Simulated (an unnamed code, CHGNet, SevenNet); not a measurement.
## Volume per atom of Ge (P6₃/mmc, No. 194, 8 atoms in the cell; start mp-1091415; another form than the element's usual one) at several levels of theory

No measured value is used here.

| level (code) | value (Å³/atom) |
|---|---|
| CHGNet 0.3.0 | 23.87 |
| CHGNet-r²SCAN | 22.96 |
| SevenNet-0 | 23.80 |
| LDA (unnamed code) | ? |
| PBE (unnamed code) | 23.87 |
| PBEsol (unnamed code) | 22.81 |
| PBE-D3(BJ) (unnamed code) | ? |
| PBE-D4 (unnamed code) | ? |
| r²SCAN (unnamed code) | 22.82 |
| r²SCAN-D4 (unnamed code) | 22.60 |
| r²SCAN+rVV10 (unnamed code) | 22.58 |

**Question.** Fill in the missing entries.

**Answer.** 
- LDA (unnamed code), value (Å³/atom): 22.17
- PBE-D3(BJ) (unnamed code), value (Å³/atom): 23.11
- PBE-D4 (unnamed code), value (Å³/atom): 23.06

CHGNet 0.3.0, CHGNet-r²SCAN, SevenNet-0, LDA, PBE, PBEsol, PBE-D3(BJ), PBE-D4, r²SCAN, r²SCAN-D4, r²SCAN+rVV10: the relaxation could not lower the start's symmetry, so the cell can be a saddle point above a distorted one. The unnamed code's density-functional and Hartree–Fock values are scalar-relativistic unless marked +SOC, with PAW data made under PBE.

Machine-learned potentials (CHGNet 0.3.0, CHGNet-r²SCAN, SevenNet-0) are trained on DFT data: a solid inside that data is no test of them.

A start named mp-… is a Materials Project structure, which need not be a measured phase.
